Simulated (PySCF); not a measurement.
Trends in electronic spectra. Theory: TDDFT PBE0/def2-SVPD, vertical, gas phase, core orbitals frozen in the response (PySCF). Geometries: PBE0-D3(BJ)/def2-SVP; one conformer of each isolated species. Triplets are in the Tamm–Dancoff approximation. Atoms past krypton carry core potentials; spin–orbit coupling is left out.

Question: Rank by computed lowest singlet excitation energy, highest first.
A. `[CH3][Ge]([CH3])([CH3])[C]1=CC=CC=C1`
B. `NC(=S)CF`
C. `O=[Te](F)F`
D. `C[N+](C)([AlH3-])CC(F)F`
E. `[NH2+]([B@@H-](CC)C)C`
F. `CC(C)C#N`
G. `[H]/N=C\CC=C`
H. `CN(C)C#N`

Answer: F (7.69 eV), D (6.65 eV), E (6.16 eV), H (5.96 eV), A (5.38 eV), G (5.18 eV), C (4.65 eV), B (3.57 eV).

| SMILES | S1 (eV) | HOMO (eV) | α (au) | first f ≥ 0.01 (nm) | LUMO (eV) | S1 mainly |
| --- | --- | --- | --- | --- | --- | --- |
| CC(C)C#N | 7.69 | -9.25 | 52.8 | 154 | 0.25 | H→L+1 (31%) |
| C[N+](C)([AlH3-])CC(F)F | 6.65 | -7.64 | 91.7 | 186 | 0.13 | H→L (69%) |
| CC[B@@H-](C)[NH2+]C | 6.16 | -7.12 | 79.1 | 201 | 0.06 | H→L (98%) |
| CN(C)C#N | 5.96 | -7.07 | 50.7 | 202 | 0.29 | H→L+1 (86%) |
| [CH3][Ge]([CH3])([CH3])[c]1ccccc1 | 5.38 | -7.13 | 135.0 | 207 | -0.38 | H→L+1 (50%) |
| [H]/N=C\CC=C | 5.18 | -7.47 | 58.6 | 240 | -0.65 | H→L (76%) |
| O=[Te](F)F | 4.65 | -9.43 | 40.0 | 209 | -3.08 | H→L (96%) |
| NC(=S)CF | 3.57 | -6.51 | 58.7 | 241 | -1.23 | H→L (100%) |

H and L stand for HOMO and LUMO.

- `CC(C)C#N`: Löwdin shares by element: HOMO nitrogen 42%, carbon 41% or more, hydrogen 6% or more; LUMO carbon 52% (atoms not listed hold the other 48%).
- `C[N+](C)([AlH3-])CC(F)F`: Löwdin shares by element: HOMO hydrogen 56% or more, aluminium 36%; LUMO carbon 28% or more, aluminium 17% (atoms not listed hold the other 55%).
- `CC[B@@H-](C)[NH2+]C`: Löwdin shares by element: HOMO carbon 33% or more, boron 27%, hydrogen 15% or more (atoms not listed hold the other 25%); LUMO hydrogen 28% or more, carbon 16% or more, boron 12% (atoms not listed hold the other 44%).
- `CN(C)C#N`: Löwdin shares by element: HOMO nitrogen 66%, carbon 18% or more (atoms not listed hold the other 15%); LUMO carbon 56%, hydrogen 7% or more (atoms not listed hold the other 36%).
- `[CH3][Ge]([CH3])([CH3])[c]1ccccc1`: Löwdin shares by element: HOMO carbon 64% or more (atoms not listed hold the other 36%); LUMO carbon 65% or more (atoms not listed hold the other 35%).
- `[H]/N=C\CC=C`: Löwdin shares by element: HOMO nitrogen 40%, carbon 37% or more (atoms not listed hold the other 23%); LUMO carbon 55% or more, nitrogen 21% (atoms not listed hold the other 24%).
- `O=[Te](F)F`: Löwdin shares by element: HOMO oxygen 70%, tellurium 17%, fluorine 14%; LUMO tellurium 60%, fluorine 22%, oxygen 18%.
- `NC(=S)CF`: S1 has the pattern of n→π* at C=S.

Cost: 8 timed runs behind this (TDDFT PBE0/def2-SVPD; inputs of 4 to 24 atoms) took 7 s to 7.6 min of wall time each (median 54 s), on one thread of various Arm Neoverse and Intel Xeon processors (where recorded). Some hosts were shared with other jobs.
